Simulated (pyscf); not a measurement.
This saddle point was located with ωB97X-D3(BJ)/def2-SVP in PySCF.

```
O
H 1 1.1295
F 2 1.2287 1 143.03
Sn 1 2.0023 2 130.48 3 -134.45
H 4 1.6991 1 105.08 2 -162.42
H 4 1.7007 5 113.75 1 -114.17
H 4 1.7047 5 113.09 6 -130.73
Sn 1 2.1190 2 81.73 3 -3.09
H 8 1.6981 1 113.12 2 75.57
H 8 1.7037 9 119.92 3 84.48
H 8 1.7406 9 107.69 3 -155.14
```

Surface: singlet, charge 0. Lowest wavenumbers (cm⁻¹): 429i, 40, 56, 70, 174.

Q: Name the species on either side of this saddle.

A: H₃Sn–O–SnH₃ (SMILES [SnH3][O][SnH3]) + HF (SMILES F) ⇌ F–SnH₃ (SMILES [F][SnH3]) + HO–SnH₃ (SMILES [OH][SnH3]), a four-centre exchange read from left to right: O–Sn, F–H broken and F–Sn, H–O formed. At ωB97M-D3(BJ)/def2-TZVP it lies -3.8 kcal/mol from the left side and +5.4 kcal/mol from the right (each side as separated species at their lowest minima found). On the reactant side the descent ends in a bound adduct, 12.5 kcal/mol under the separated species and 8.3 kcal/mol under the saddle at ωB97X-D3(BJ)/def2-TZVP. On the product side the descent ends in a bound adduct (not fully relaxed), 8.9 kcal/mol under the separated species and 11.4 kcal/mol under the saddle at ωB97X-D3(BJ)/def2-TZVP. At ωB97M-D3(BJ) the saddle lies under the separated reactants, which points to a path from their complex (located at ωB97X-D3(BJ) alone). H₃Sn–O–SnH₃ lies 9.1 kcal/mol over its isomer HO–SnH₂–SnH₃ (electronic energy, ωB97M-D3(BJ)/def2-TZVP). One saddle was located; it need not be the lowest between these sides. Elements past Kr carry the def2 core potentials, without spin-orbit coupling.
